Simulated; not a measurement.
A first try at the interaction energy of a dimer with the counterpoise correction of H4NOP, SMILES NPO, using the program's Python interface.

The cells in order, each with its output:

In [1]:
```python
import dft as az
```

In [2]:
```python
FIRST = [
    ("N", (-0.5688, 0.297, -0.574)),
    ("P", (0.1034, 0.2109, 0.9375)),
    ("O", (1.455, -0.3507, 0.3212)),
    ("H", (-0.2059, 1.1965, -1.057)),
    ("H", (-1.6217, 0.4805, -0.5072)),
    ("H", (-0.4664, -0.9969, 1.3664)),
    ("H", (1.3042, -0.8374, -0.487)),
]
SECOND = [
    ("N", (0.3012, 4.448, 0.622)),
    ("P", (-0.8804, 3.2934, 0.7418)),
    ("O", (-1.9923, 4.4213, 0.8582)),
    ("H", (0.3143, 4.817, -0.3967)),
    ("H", (1.2712, 4.0046, 0.7186)),
    ("H", (-0.7425, 2.9733, 2.1005)),
    ("H", (-1.6499, 5.2213, 1.2526)),
]
```

In [3]:
```python
def energy(atoms, ghosts=()):
    molecule = az.Crystal.molecule()
    for symbol, xyz in atoms:
        molecule = molecule.atom(symbol, xyz)
    calc = (
        molecule
        .basis(gaussian="def2-SVPD")
        .correlation("mp2")
    )
    deck = calc.input()
    if ghosts:
        deck = deck.set(az.key.basis.gaussian.ghost_atoms, [{"symbol": s, "position_ang": list(xyz)} for s, xyz in ghosts])
    return az.Session.from_dict(deck).plan().execute().report["free_energy_ev"]

# ghost atoms carry the functions of the partner
both = energy(FIRST + SECOND)
alone = energy(FIRST) + energy(SECOND)
ghosted = energy(FIRST, SECOND) + energy(SECOND, FIRST)
print(f"dimer {both:.6f} eV")
print(f"interaction, uncorrected   {96.485332 * (both - alone):8.3f} kJ/mol")
print(f"interaction, counterpoise  {96.485332 * (both - ghosted):8.3f} kJ/mol")
print(f"basis-set superposition    {96.485332 * (alone - ghosted):8.3f} kJ/mol")
```
```text
Traceback (most recent call last):
  File "<cell 3>", line 16, in <module>
    both = energy(FIRST + SECOND)
  File "<cell 3>", line 7, in energy
    .basis(gaussian="def2-SVPD")
     ^^^^^
AttributeError: 'Crystal' object has no attribute 'basis'
```

Find the fault and give the corrected session.

The fault: settings are called on the crystal, without .calculation(). Mended:

```diff
--- before
+++ after
@@
     calc = (
-        molecule
+        molecule.calculation()
         .basis(gaussian="def2-SVPD")
```

The cells in order, each with its output:

(earlier cells as before)

```python
def energy(atoms, ghosts=()):
    molecule = az.Crystal.molecule()
    for symbol, xyz in atoms:
        molecule = molecule.atom(symbol, xyz)
    calc = (
        molecule.calculation()
        .basis(gaussian="def2-SVPD")
        .correlation("mp2")
    )
    deck = calc.input()
    if ghosts:
        deck = deck.set(az.key.basis.gaussian.ghost_atoms, [{"symbol": s, "position_ang": list(xyz)} for s, xyz in ghosts])
    return az.Session.from_dict(deck).plan().execute().report["free_energy_ev"]

# ghost atoms carry the functions of the partner
both = energy(FIRST + SECOND)
alone = energy(FIRST) + energy(SECOND)
ghosted = energy(FIRST, SECOND) + energy(SECOND, FIRST)
print(f"dimer {both:.6f} eV")
print(f"interaction, uncorrected   {96.485332 * (both - alone):8.3f} kJ/mol")
print(f"interaction, counterpoise  {96.485332 * (both - ghosted):8.3f} kJ/mol")
print(f"basis-set superposition    {96.485332 * (alone - ghosted):8.3f} kJ/mol")
```

    dimer -25724.641550 eV
    interaction, uncorrected     -8.442 kJ/mol
    interaction, counterpoise     6.085 kJ/mol
    basis-set superposition      14.528 kJ/mol

Notes:
- Total energies depend on the basis set; only differences at equal settings carry meaning.
- The dimer is a generated trial pose of unrelaxed monomers, not a minimum, so the figure is no binding energy, and the basis set is small.
- Finished in 33 s on 1 thread of Arm Neoverse V1, on a shared host, peak memory 0.6 GiB.
